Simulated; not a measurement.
Input file:

```yaml
crystal:
  periodic: [false, false, false]
  atoms:
    - {symbol: H, position_ang: [0.000000, 0.000000, -1.142333]}
    - {symbol: H, position_ang: [0.000000, 0.000000, -0.126333]}
    - {symbol: Cl, position_ang: [0.000000, 0.000000, 1.268667]}
basis:
  gaussian: {orbitals: 6-31G}
magnetization: {spin_polarized: false, initial_magnetization: 1}
hamiltonian: {xc: hf}
accuracy: high
output: {forces: true, orbitals: {seedname: orbitals}}
```

```sh
$ dft run in.yaml --threads 1 --pin off --events-out ev --progress --plain --max-ram 2393MiB
```

Problem. Roughly how long does this take on 1 thread of Intel Xeon Platinum 8488C, shared host, and how much host memory?

Solution. 0.27 s wall and 0.14 GiB.

```
324 factors; integrals over basis functions are off by at most 3.9e-9 eV
mean field evaluation 1: about -12530.5993 eV, gradient 1.0e1 eV
mean field evaluation 2: about -12530.6103 eV, gradient 1.0e1 eV
mean field evaluation 4: about -12531.1870 eV, gradient 1.2e0 eV
mean field evaluation 8: about -12531.2136 eV, gradient 2.4e-1 eV
mean field evaluation 16: about -12531.2153 eV, gradient 1.1e-8 eV
mean field -12531.21531440 eV, -460.5136688413 hartree, gradient 1.1e-8 eV, S^2 0.750000; 0 other end points of the search recorded, 0 dependent functions left out
the calculation of the forces begins
reference -12531.21531440 eV, -460.5136688413 hartree; 10, 9 occupied and 7, 8 virtual orbitals, 324 factors
Total energy: -12531.21531440 eV, -460.5136688413 hartree
Atom 0 at     0.000000     0.000000    -1.142333 Å, force    -0.000000     0.000000    -0.763710 eV/Å
Atom 1 at     0.000000     0.000000    -0.126333 Å, force     0.000000    -0.000000     0.442744 eV/Å
Atom 2 at     0.000000     0.000000     1.268667 Å, force    -0.000000    -0.000000     0.320965 eV/Å
Dipole moment:    -0.000000    -0.000000    -0.452191 e Å
```

Forces (eV/Å):
```
H    0.000  0.000 -0.764
H    0.000  0.000  0.443
Cl   0.000  0.000  0.321
```
